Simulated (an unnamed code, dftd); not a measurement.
Reaction: NaCl (SMILES [Na][Cl]) → Na (doublet) + Cl (doublet) (the Cl-Na bond breaks)
Each species at its own B3LYP-D3(BJ)/def2-TZVP minimum (unnamed code).

Quantity: bond dissociation energy (enthalpy at 298 K, B3LYP-D3(BJ) rigid-rotor harmonic-oscillator terms), in kJ/mol. Radicals and triplets start from unrestricted determinants; spin-orbit coupling is neglected. Cores are frozen in correlated methods. No relativity. CBS(X,Y): correlation extrapolated as X^-3, Hartree-Fock from the larger set. A bracket is a step between two methods taken in the basis named. Full CI freezes restricted core orbitals, also for open shells; the composite that ends in it estimates full CI at the basis-set limit. Where a partner has so few electrons that a lower coupled-cluster level is exact, that level stands in.

Compared with CCSD(T)/CBS(def2-TZVPP,def2-QZVPP) + [CCSDT(Q) - CCSD(T)]/def2-QZVPP + [FCI - CCSDT(Q)]/def2-SVP (unnamed code): 418.2 kJ/mol.

Costs are rough ratios of core time, to one figure, on one kind of shared machine, summed over the single points of the molecules; atoms, geometries and frequencies are left out. The first row took roughly 2 core seconds; short runs hold start-up time.

```tsv
level	program	cost relative to the first row	difference (kJ/mol)
B3LYP-D4/def2-TZVPD	unnamed code + dftd4	1	-26.4
CCSDT(Q)/def2-SVP	unnamed code	2	-61.3
CCSDT(Q)/def2-TZVPP	unnamed code	20	-27.8
CCSD(T)/CBS(def2-TZVPP,def2-QZVPP) + [CCSDTQ - CCSD(T)]/def2-SVP	unnamed code	30	0.5
CCSD(T)/CBS(def2-TZVPP,def2-QZVPP) + [FCI - CCSD(T)]/def2-SVP	unnamed code	60	0.5
```

The dearest row costs roughly 60 times the first. Costs within a factor of two don't rank. The table holds for this case alone.
